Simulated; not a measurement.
The gradient vanishes at this geometry of BH3.

```xyz
4

B      0.0000     0.0000     0.0000
H     -0.5946     0.0000     1.0299
H     -0.5946     0.0000    -1.0299
H      1.1893     0.0000     0.0000
```
Charge 0, spin multiplicity 1.

Q: Minimum or saddle, according to frozen-core MP2/def2-TZVP, restricted?

A: Minimum. Harmonic wavenumbers (cm⁻¹): 1179, 1230, 1230, 2610, 2753, 2753.
